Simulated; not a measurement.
in.yaml

```yaml
crystal:
  periodic: [false, false, false]
  atoms:
    - {symbol: O, position_ang: [0.000000, -0.102945, 0.049089]}
    - {symbol: H, position_ang: [0.000000, 1.153294, -1.589840]}
    - {symbol: H, position_ang: [0.000000, 0.480783, 0.810639]}
basis:
  gaussian: {orbitals: "6-31G*"}
correlation: {active_space: {window: {electrons: 6, orbitals: 3}, states: [{multiplicity: 1, weights: [1, 0.5, 1, 1]}]}}
output: {forces: true}
```

```sh
$ dft run in.yaml --threads 1 --pin off --events-out ev --progress --plain --max-ram 2393MiB
```

The program prints:

```
296 factors; integrals over basis functions are off by at most 5.7e-8 eV
mean field evaluation 1: about -2056.2653 eV, gradient 4.3e1 eV
mean field evaluation 2: about -2056.2663 eV, gradient 4.3e1 eV
mean field evaluation 4: about -2061.7192 eV, gradient 5.4e0 eV
mean field evaluation 8: about -2061.8317 eV, gradient 5.1e-1 eV
mean field -2061.83247845 eV, -75.7709460229 hartree, gradient 2.1e-6 eV, S^2 0.000000; 0 other end points of the search recorded, 0 dependent functions left out
reference -2061.83247845 eV, -75.7709460229 hartree; 5, 5 occupied and 14, 14 virtual orbitals, 296 factors
Error: 4 states are sought, and the space of determinants holds 1 states of this symmetry and spin
```

The run gave no result to rely on (stopped by an error).

Ran on 1 thread of Intel Xeon Platinum 8488C, shared host: 0.12 s wall, 0.16 GiB peak host memory.
